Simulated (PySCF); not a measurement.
# S2F2 (Thio-thionyl fluoride) at 6 levels

Aim: a comparison of 6 runs (HF/STO-3G, BHLYP/def2-SVPD, BLYP/def2-SVPD, PBE0/def2-SVPD, revPBE/def2-SVPD, CCSD(T)/def2-SVPD) of S2F2 (Thio-thionyl fluoride). Input form: a Python script.

The calculation is run with PySCF 2.14.0.

3 further runs of the same task are left out: 3 set aside as unsound or not needed.

## (1) Starting point

S2F2: 4 atoms, total charge 0, spin state singlet. SMILES: `FS(F)=S`. The coordinates come from a PBE0-D4/def2-TZVP relaxation.

Bond lengths: F1–S2 1.606 Å, S2–F3 1.606 Å, S2–S4 1.859 Å. Angles: F1–S2–F3 92.0°, F1–S2–S4 107.9°, F3–S2–S4 107.9°.

## (2) The energy at HF/STO-3G (run 1)

The input, job.py:

```python
# Thio-thionyl fluoride
from pyscf import gto, scf

mol = gto.M(
    atom='''
F      1.388816     0.636441     2.265876
S     -0.908750    -0.170208     0.454914
F      0.592354    -2.612433    -0.540821
S     -1.072438     2.146181    -2.179969
''',
    charge=0,
    max_memory=1860,
    unit='bohr',
    verbose=3,
    basis='sto-3g',
)

mf = scf.RHF(mol)
mf.conv_tol = 1e-10
mf.kernel()
if not mf.converged:
    mf = mf.newton().run(mf.mo_coeff, mf.mo_occ)

e_final = mf.e_tot
print('Final energy', e_final)
```

On the command line:

```sh
$ OMP_NUM_THREADS=1 python job.py
```

The log of the run:

```text
converged SCF energy = -982.234882012315
Final energy -982.2348820123148
```

Wall time 0.67 s (1 thread of Arm Neoverse V1, shared host); peak memory 0.1 GiB.

## (3) The energy at BHLYP/def2-SVPD (run 2)

The input, input.py:

```python
from pyscf import gto, dft

mol = gto.M(
    atom='''
F      0.734930     0.336790     1.199050
S     -0.480890    -0.090070     0.240730
F      0.313460    -1.382440    -0.286190
S     -0.567510     1.135710    -1.153590
''',
    verbose=4,
    basis='def2-svpd',
    spin=0,
    max_memory=1860,
    charge=0,
)

ks = dft.RKS(mol, xc='bhandhlyp')
ks.conv_tol = 1e-10
ks.grids.level = 5
ks.kernel()
if not ks.converged:
    ks = ks.newton().run(ks.mo_coeff, ks.mo_occ)

energy = ks.e_tot
print('E = %.10f Eh' % energy)
```

On the command line:

```sh
$ OMP_NUM_THREADS=1 python input.py
```

The log of the run:

```text
PySCF version 2.14.0

[... 74 lines left out ...]
converged SCF energy = -995.542064220762
E = -995.5420642208 Eh
```

Run time: 17 s. Hardware: 1 thread of Arm Neoverse V1, shared host; peak memory 0.51 GiB.

Runs 3 to 5 aren't shown in full; the table further down has their settings and results.

## (4) A single-point energy at CCSD(T)/def2-SVPD (run 6)

The input, run.py:

```python
# Thio-thionyl fluoride
from pyscf import gto, scf, cc

mol = gto.M(
    atom=[
    ('F', (0.734930, 0.336790, 1.199050)),
    ('S', (-0.480890, -0.090070, 0.240730)),
    ('F', (0.313460, -1.382440, -0.286190)),
    ('S', (-0.567510, 1.135710, -1.153590)),
],
    max_memory=1860,
    charge=0,
    verbose=4,
    basis='def2-svpd',
)

mf = scf.RHF(mol)
mf.conv_tol = 1e-10
mf.kernel()
if not mf.converged:
    mf = mf.newton().run(mf.mo_coeff, mf.mo_occ)

mycc = cc.CCSD(mf, frozen=12)
mycc.kernel()
e_t = mycc.ccsd_t()
e_tot = mycc.e_tot + e_t
print(f'total energy: {e_tot:.8f} hartree')
```

On the command line:

```sh
$ OMP_NUM_THREADS=1 python run.py
```

The log of the run:

```text
PySCF version 2.14.0

[... 62 lines left out ...]
converged SCF energy = -993.458775112143
[... 12 lines left out ...]
Init t2, MP2 energy = -994.144793414916  E_corr(MP2) -0.686018302771978
[... 12 lines left out ...]
CCSD converged
[... 2 lines left out ...]
total energy: -994.18625366 hartree
```

It took 55 s on 1 thread of Arm Neoverse V1, shared host; peak memory 0.58 GiB.

## (5) The series

```
run              level  integration grid  frozen core orbitals  energy (Eh)  dipole moment (D) of the reference  HOMO energy (eV)  LUMO energy (eV)  wall time
  1          HF/STO-3G                 –                     –  -982.234882                                2.51             -5.65              7.63     0.67 s
  2    BHLYP/def2-SVPD                 5                     –  -995.542064                                1.17             -9.33             -1.39       17 s
  3     BLYP/def2-SVPD                 5                     –  -995.635789                                0.97             -6.94             -3.09       16 s
  4     PBE0/def2-SVPD                 5                     –  -995.172978                                1.01             -8.29             -2.38       15 s
  5   revPBE/def2-SVPD                 5                     –  -995.437761                                0.89             -7.06             -3.17       17 s
  6  CCSD(T)/def2-SVPD                 –                    12  -994.186254                                1.30            -10.96              1.14       55 s
```

## (6) Results

| quantity | value |
| --- | --- |
| run 6: total energy | -994.18625 Eh |
| run 6: dipole moment (Hartree–Fock density) | 1.30 D |
| run 6: HOMO energy (Hartree–Fock orbitals) | -10.96 eV |
| run 6: LUMO energy (Hartree–Fock orbitals) | 1.14 eV |
| run 6: HOMO–LUMO gap (Hartree–Fock orbitals) | 12.09 eV |
| run 6: correlation energy (12 core orbitals frozen) | -727.5 mEh |
| run 6: (T) correction | -25.83 mEh |
| run 6: T1 diagnostic | 0.020 |

**Reading.** Over runs 1, 2, 3, 4, 5 the dipole moment (its size) runs from 0.89 D (revPBE/def2-SVPD) to 2.51 D (HF/STO-3G). The two ends differ in method and basis. Over runs 1, 2, 3, 4, 5 the HOMO–LUMO gap runs from 3.85 eV (BLYP/def2-SVPD) to 13.28 eV (HF/STO-3G). Totals of different functionals can't be ranked against each other. In run 1 the basis is minimal, so the values are rough. All runs together took 2 min, the longest 55 s.
